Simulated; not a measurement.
## What a trial cell of SnRu3 relaxes into

These are results of an electronic-structure code, DFT PBE, scalar-relativistic, plane waves, PAW, not measurements. Cutoff 420 eV, Γ-centred k mesh, Gaussian smearing, no spin polarisation in the final step.

SnRu3 was placed on the A15 structure type (Pm-3n, No. 223), with Sn in place of Si, Ru in place of Cr, at a guessed volume.

```yaml
crystal:
  lattice:
    - [5.11654, 0.00000, 0.00000]
    - [0.00000, 5.11654, 0.00000]
    - [0.00000, 0.00000, 5.11654]
  atoms:
    - { symbol: Sn, position: [0.00000, 0.00000, 0.00000] }
    - { symbol: Sn, position: [0.50000, 0.50000, 0.50000] }
    - { symbol: Ru, position: [0.00000, 0.50000, 0.25000] }
    - { symbol: Ru, position: [0.00000, 0.50000, 0.75000] }
    - { symbol: Ru, position: [0.25000, 0.00000, 0.50000] }
    - { symbol: Ru, position: [0.75000, 0.00000, 0.50000] }
    - { symbol: Ru, position: [0.50000, 0.75000, 0.00000] }
    - { symbol: Ru, position: [0.50000, 0.25000, 0.00000] }
```

Cell and atoms relax at zero pressure; the relaxation can't lower the symmetry of the start. After a coarse first stage the cell is made exact in the group found at 0.06 Å.

Formation energies are uncorrected and refer to the elements' standard structures at the same level.

Task: Describe the relaxed structure.

Result: It keeps Pm-3n (No. 223). The result has the A15 structure. Conventional cell: a = 5.010 Å. Around Sn lie 12 Ru at 2.80 Å; Ru is coordinated by 2 Ru at 2.50 Å, 4 Sn at 2.80 Å and 8 Ru at 3.07 Å.

```cif
data_structure
_symmetry_space_group_name_H-M 'Pm-3n'
_symmetry_Int_Tables_number 223
_cell_length_a 5.0099
_cell_length_b 5.0099
_cell_length_c 5.0099
_cell_angle_alpha 90.000
_cell_angle_beta 90.000
_cell_angle_gamma 90.000
_cell_volume 125.75
loop_
_atom_site_label
_atom_site_type_symbol
_atom_site_symmetry_multiplicity
_atom_site_Wyckoff_symbol
_atom_site_fract_x
_atom_site_fract_y
_atom_site_fract_z
_atom_site_occupancy
Sn1 Sn 2 a 0.00000 0.00000 0.00000 1
Ru1 Ru 6 c 0.00000 0.50000 0.25000 1
```

Task: What are its volume, energy, density and gap?

Result: The volume per atom is 15.72 Å³ and the density is 11.14 g/cm³. The energy over the elements is 0.42 eV/atom and the gap on the 8×8×8 mesh is 0 eV (a metal).

The final run used a 8×8×8 mesh on its 8-atom cell and 0.10 eV smearing. The k mesh leaves about 4 meV/atom of noise in metals. Symmetry constrained the relaxation, so the result can be a saddle point.

Time and hardware: 5 timed runs behind this (inputs of 2 to 8 atoms) took 5.1 to 85 s of wall time each (median 6.6 s), on 1 to 4 threads (processor not recorded). Among them: PBE single point, 5.6 s on one thread; PBE cell relaxation (2 runs), 34 to 85 s each on one thread. Each time covers all that its run computed. The program was a development build.
